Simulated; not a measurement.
Atom: bromine atom, Br, net charge 0, doublet state.

Basis-set convergence of Hartree-Fock and MP2 correlation energies (hartree) with the program. Correlated levels leave the core frozen unless marked. Open shells are spin-unrestricted. Spin-orbit coupling is left out. Frozen are the shells of the preceding noble gas and the d and f shells that filled before the atom's block. No relativistic terms.

```csv
basis,functions,E(HF),"E(corr, MP2)"
cc-pVDZ,27,-2572.36837,-0.09246
cc-pVTZ,43,-2572.44509,-0.13333
cc-pVQZ,68,-2572.44802,-0.14910
cc-pV5Z,104,-2572.44835,-0.15631
```

Extrapolating the two largest sets (X = 4 and 5) as X^-3: E(corr) = (125·(-0.15631) - 64·(-0.14910))/61 = -0.1639 Eh, an estimate of the basis-set limit. The largest set recovers 95.4 % of it, the smallest 56.4 %.
